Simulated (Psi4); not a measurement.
# CH5B (BH2Me): B3LYP/def2-TZVPD (sweep point 4), part 2 of 2

Psi4 1.11. The steps go on from the part before.

## (3) The doublet cation at the same level

job.py

```python
import psi4

psi4.set_memory('1600 MB')
psi4.set_num_threads(1)
psi4.core.set_output_file('run.log', False)

molecule = psi4.geometry("""
1 2
B      0.444840     0.781100     0.006260
H      1.614940     0.782320     0.008990
H     -0.129680     1.798100    -0.061390
C     -0.337160    -0.573970     0.039720
H     -0.405600    -0.929380    -0.991140
H     -1.358290    -0.496260     0.405500
H      0.170950    -1.361910     0.592050
units angstrom
symmetry c1
""")

options = {'basis': 'def2-TZVPD', 'reference': 'uks', 'puream': True, 'scf_type': 'pk', 'dft_radial_points': 99, 'dft_spherical_points': 590, 'maxiter': 100}
psi4.set_options(options)

e_tot = psi4.energy("B3LYP")
print(f'total energy {e_tot:.8f} hartree = {e_tot * 27.211386:.5f} eV')
```

Started as:

```console
python job.py
```

run.log:

```text
=> Loading Basis Set <=

    Name: DEF2-TZVPD
    Role: ORBITAL
    Keyword: BASIS

         ---------------------------------------------------------
                                   SCF
                              UKS Reference
                        1 Threads,   1525 MiB Core
         ---------------------------------------------------------

  ==> Geometry <==

    Molecular point group: c1
    Full point group: C1

    Geometry (in Angstrom), charge = 1, multiplicity = 2:

       Center              X                  Y                   Z               Mass
    ------------   -----------------  -----------------  -----------------  -----------------
         B            0.418352357623     0.727514911999    -0.011538085991    11.009305360000
         H            1.588452357623     0.728734911999    -0.008808085991     1.007825032230
         H           -0.156167642377     1.744514911999    -0.079188085991     1.007825032230
         C           -0.363647642377    -0.627555088001     0.021921914009    12.000000000000
         H           -0.432087642377    -0.982965088001    -1.008938085991     1.007825032230
         H           -1.384777642377    -0.549845088001     0.387701914009     1.007825032230
         H            0.144462357623    -1.415495088001     0.574251914009     1.007825032230

  Running in c1 symmetry.

  Rotational constants: A =      3.27928  B =      0.71524  C =      0.65622 [cm^-1]
  Rotational constants: A =  98310.30858  B =  21442.32878  C =  19672.97864 [MHz]
  Nuclear repulsion =   31.931012594416508

  Charge       = 1
  Multiplicity = 2
  Electrons    = 15
  Nalpha       = 8
  Nbeta        = 7

  ==> Algorithm <==

  SCF Algorithm Type is PK.
  DIIS enabled.
  MOM disabled.
  Fractional occupation disabled.
  Guess Type is SAD.
  Energy threshold   = 1.00e-06
  Density threshold  = 1.00e-06
  Integral threshold = 1.00e-12

  ==> Primary Basis <==

  Basis Set: DEF2-TZVPD
    Blend: DEF2-TZVPD
    Number of shells: 51
    Number of basis functions: 119
    Number of Cartesian functions: 131
    Spherical Harmonics?: true
    Max angular momentum: 3

  ==> DFT Potential <==

   => LibXC <=

    Version 7.1.2

   => Composite Functional: B3LYP <=

    B3LYP Hyb-GGA Exchange-Correlation Functional

    Deriv               =              1
    GGA                 =           TRUE
    Meta                =          FALSE

    Exchange Hybrid     =           TRUE
    MP2 Hybrid          =          FALSE

   => Exchange Functionals <=

    0.0800   Slater exchange
    0.7200         Becke 88

   => Exact (HF) Exchange <=

    0.2000               HF

   => Correlation Functionals <=

    0.1900   Vosko, Wilk & Nusair (VWN5_RPA)
    0.8100   Lee, Yang & Parr

   => LibXC Density Thresholds  <==

    XC_HYB_GGA_XC_B3LYP:  1.00E-15

   => Molecular Quadrature <=

    Radial Scheme          =       TREUTLER
    Pruning Scheme         =           NONE
    Nuclear Scheme         =       TREUTLER

    Blocking Scheme        =         OCTREE
    BS radius alpha        =              1
    Pruning alpha          =              1
    Radial Points          =             99
    Spherical Points       =            590
    Total Points           =         392744
    Total Blocks           =           2812
    Max Points             =            256
    Max Functions          =            119
    Weights Tolerance      =       1.00E-15

  ==> Integral Setup <==

  Using in-core PK algorithm.
   Calculation information:
      Number of atoms:                   7
      Number of AO shells:              51
      Number of primitives:             79
      Number of atomic orbitals:       131
      Number of basis functions:       119

      Integral cutoff                 1.00e-12
      Number of threads:                 1

  Performing in-core PK
  Using 50986740 doubles for integral storage.
  We computed 877223 shell quartets total.
  Whereas there are 879801 unique shell quartets.

  ==> DiskJK: Disk-Based J/K Matrices <==

    J tasked:                  Yes
    K tasked:                  Yes
    wK tasked:                  No
    Memory [MiB]:             1029
    Schwarz Cutoff:          1E-12

  Cached 8.4% of DFT collocation blocks in 0.109 [GiB].

  Minimum eigenvalue in the overlap matrix is 3.2783501615E-05.
  Reciprocal condition number of the overlap matrix is 3.1097185114E-06.
    Using symmetric orthogonalization.

  ==> Pre-Iterations <==

  SCF Guess: Superposition of Atomic Densities via on-the-fly atomic UHF (no occupation information).

   -------------------------
    Irrep   Nso     Nmo
   -------------------------
     A        119     119
   -------------------------
    Total     119     119
   -------------------------

  ==> Iterations <==

                        Total Energy        Delta E     RMS |[F,P]|

   @UKS iter SAD:   -65.28807346484732   -6.52881e+01   0.00000e+00
   @UKS iter   1:   -65.31318721989125   -2.51138e-02   5.80587e-03 DIIS/ADIIS
   @UKS iter   2:   -65.00939511721376    3.03792e-01   7.41658e-03 DIIS/ADIIS
   @UKS iter   3:   -65.50609917798899   -4.96704e-01   1.63118e-03 DIIS/ADIIS
   @UKS iter   4:   -65.53758602441316   -3.14868e-02   4.34515e-04 DIIS/ADIIS
   @UKS iter   5:   -65.53936896781056   -1.78294e-03   7.32045e-05 DIIS
   @UKS iter   6:   -65.53942852494202   -5.95571e-05   1.67961e-05 DIIS
   @UKS iter   7:   -65.53943225614360   -3.73120e-06   4.83646e-06 DIIS
   @UKS iter   8:   -65.53943282507507   -5.68931e-07   2.34265e-06 DIIS
   @UKS iter   9:   -65.53943314843346   -3.23358e-07   1.58582e-06 DIIS
   @UKS iter  10:   -65.53943367371409   -5.25281e-07   1.47257e-06 DIIS
   @UKS iter  11:   -65.53943428315206   -6.09438e-07   8.54050e-07 DIIS
  Energy and wave function converged.

  ==> Post-Iterations <==

   Electrons on quadrature grid:
      Nalpha   =    7.9999999987 ; deviation = -1.268e-09
      Nbeta    =    6.9999999699 ; deviation = -3.014e-08
      Ntotal   =   14.9999999686 ; deviation = -3.141e-08

   @Spin Contamination Metric:   5.380998438E-03
   @S^2 Expected:                7.500000000E-01
   @S^2 Observed:                7.553809984E-01
   @S   Expected:                5.000000000E-01
   @S   Observed:                5.000000000E-01

    Orbital Energies [Eh]
    ---------------------

    Alpha Occupied:

       1A    -10.425347     2A     -7.071715     3A     -0.983561
       4A     -0.811905     5A     -0.722646     6A     -0.667615
       7A     -0.650863     8A     -0.626152

    Alpha Virtual:

       9A     -0.327447    10A     -0.172001    11A     -0.135348
      12A     -0.128193    13A     -0.122388    14A     -0.097967
      15A     -0.094009    16A     -0.076114    17A     -0.074185
      18A     -0.054382    19A     -0.041698    20A     -0.035295
      21A     -0.028046    22A      0.001826    23A      0.010755
      24A      0.020223    25A      0.031081    26A      0.051422
      27A      0.062485    28A      0.082258    29A      0.090597
      30A      0.102368    31A      0.106570    32A      0.112745
      33A      0.129392    34A      0.145800    35A      0.151348
      36A      0.159608    37A      0.173260    38A      0.176316
      39A      0.189730    40A      0.193570    41A      0.201246
      42A      0.208995    43A      0.238758    44A      0.246103
      45A      0.261473    46A      0.266955    47A      0.294811
      48A      0.323367    49A      0.348707    50A      0.377352
      51A      0.406329    52A      0.428390    53A      0.462649
      54A      0.474797    55A      0.499858    56A      0.505899
      57A      0.514737    58A      0.556945    59A      0.633254
      60A      0.649348    61A      0.719829    62A      0.723974
      63A      0.848395    64A      0.861612    65A      0.881391
      66A      0.916317    67A      0.919147    68A      0.943944
      69A      1.074584    70A      1.255150    71A      1.319301
      72A      1.365089    73A      1.431226    74A      1.469812
      75A      1.507395    76A      1.529450    77A      1.546907
      78A      1.583822    79A      1.604174    80A      1.630599
      81A      1.699311    82A      1.707250    83A      1.709731
      84A      1.747258    85A      1.810939    86A      1.878838
      87A      1.956215    88A      1.969605    89A      2.016272
      90A      2.093027    91A      2.120141    92A      2.138834
      93A      2.236997    94A      2.244097    95A      2.284480
      96A      2.411872    97A      2.419641    98A      2.446207
      99A      2.565576   100A      2.590681   101A      2.683024
     102A      2.800243   103A      2.813843   104A      2.822902
     105A      2.951130   106A      3.050755   107A      3.094548
     108A      3.117934   109A      3.374023   110A      3.419172
     111A      3.443422   112A      3.482930   113A      3.517462
     114A      3.564412   115A      4.106062   116A      4.150106
     117A      4.265614   118A     14.510146   119A     22.160621

    Beta Occupied:

       1A    -10.423062     2A     -7.069239     3A     -0.967898
       4A     -0.767461     5A     -0.668226     6A     -0.659925
       7A     -0.615701

    Beta Virtual:

       8A     -0.539981     9A     -0.322797    10A     -0.169530
      11A     -0.130640    12A     -0.118897    13A     -0.116633
      14A     -0.094359    15A     -0.090248    16A     -0.075215
      17A     -0.064855    18A     -0.045683    19A     -0.035308
      20A     -0.033536    21A     -0.023379    22A      0.003519
      23A      0.015378    24A      0.021636    25A      0.034856
      26A      0.058598    27A      0.069749    28A      0.084484
      29A      0.095016    30A      0.106774    31A      0.110372
      32A      0.116744    33A      0.137931    34A      0.147881
      35A      0.155286    36A      0.161335    37A      0.174670
      38A      0.179893    39A      0.191586    40A      0.195261
      41A      0.202611    42A      0.216719    43A      0.242360
      44A      0.249035    45A      0.263831    46A      0.272027
      47A      0.296890    48A      0.330014    49A      0.351877
      50A      0.385902    51A      0.412377    52A      0.439870
      53A      0.464374    54A      0.487918    55A      0.510727
      56A      0.512540    57A      0.517677    58A      0.564215
      59A      0.643878    60A      0.665196    61A      0.725635
      62A      0.736163    63A      0.851041    64A      0.870813
      65A      0.884070    66A      0.921116    67A      0.935312
      68A      0.947462    69A      1.076360    70A      1.287540
      71A      1.340507    72A      1.378641    73A      1.456555
      74A      1.480861    75A      1.510182    76A      1.549683
      77A      1.554453    78A      1.605851    79A      1.628711
      80A      1.637570    81A      1.711017    82A      1.720945
      83A      1.724869    84A      1.757182    85A      1.818946
      86A      1.895522    87A      1.972795    88A      1.982826
      89A      2.035054    90A      2.115898    91A      2.142061
      92A      2.151911    93A      2.251403    94A      2.262378
      95A      2.304031    96A      2.424773    97A      2.435285
      98A      2.454377    99A      2.599872   100A      2.620074
     101A      2.699536   102A      2.810576   103A      2.843128
     104A      2.851649   105A      2.958309   106A      3.067113
     107A      3.104876   108A      3.146455   109A      3.380545
     110A      3.430863   111A      3.447376   112A      3.485650
     113A      3.538238   114A      3.579966   115A      4.123420
     116A      4.157343   117A      4.279334   118A     14.514442
     119A     22.163493

    Final Occupation by Irrep:
              A
    DOCC [     7 ]
    SOCC [     1 ]
    NA   [     8 ]
    NB   [     7 ]

  @UKS Final Energy:   -65.53943428315206

   => Energetics <=

    Nuclear Repulsion Energy =             31.9310125944165080
    One-Electron Energy =                -145.3880167181817455
    Two-Electron Energy =                  56.8316952121087340
    DFT Exchange-Correlation Energy =      -8.9141253714955528
    Empirical Dispersion Energy =           0.0000000000000000
    VV10 Nonlocal Energy =                  0.0000000000000000
    Total Energy =                        -65.5394342831520618

  UHF NO Occupations:
  HONO-2 :    6  A 1.9992464
  HONO-1 :    7  A 1.9983865
  HONO-0 :    8  A 1.0000000
  LUNO+0 :    9  A 0.0016135
  LUNO+1 :   10  A 0.0007536
  LUNO+2 :   11  A 0.0002800
  LUNO+3 :   12  A 0.0000270

Computation Completed

Properties will be evaluated at   0.000000,   0.000000,   0.000000 [a0]

Properties computed using the SCF density matrix

 Multipole Moments:

 ------------------------------------------------------------------------------------
     Multipole            Electronic (a.u.)      Nuclear  (a.u.)        Total (a.u.)
 ------------------------------------------------------------------------------------

 L = 1.  Multiply by 2.5417464519 to convert [e a0] to [Debye]
 Dipole X            :          0.8417453           -0.6240675            0.2176778
 Dipole Y            :          1.5540102           -1.1391485            0.4148617
 Dipole Z            :          0.1235984           -0.1155367            0.0080617
 Magnitude           :                                                    0.4685711

 ------------------------------------------------------------------------------------

	total time  =         28 seconds =       0.47 minutes
```

The script printed:

```text
total energy -65.53943428 hartree = -1783.41884 eV
```

Run time: 29 s. Hardware: 1 thread of AMD EPYC 9R45 (Zen 5), shared host; peak memory 0.73 GiB.

## (4) What came out

What follows sums up all 2 parts.

At B3LYP/def2-TZVPD (sweep point 4):

| quantity | value |
| --- | --- |
| singlet CH5B: total energy | -65.97377 Eh |
| singlet CH5B: dipole moment | 0.57 D |
| singlet CH5B: HOMO energy | -8.94 eV |
| singlet CH5B: LUMO energy | -1.53 eV |
| singlet CH5B: HOMO–LUMO gap | 7.41 eV |
| doublet cation: total energy | -65.53943 Eh |
| doublet cation: HOMO energy (highest over α and β) | -16.75 eV |
| doublet cation: LUMO energy (lowest over α and β) | -14.69 eV |
| doublet cation: ⟨S²⟩ | 0.755 |
| vertical ionisation energy (to the doublet cation) | 11.819 eV |

The vertical ionisation energy comes to 11.82 eV (273 kcal/mol). −ε(HOMO) before ionisation, 8.94 eV, is 2.88 eV below this ionisation energy.
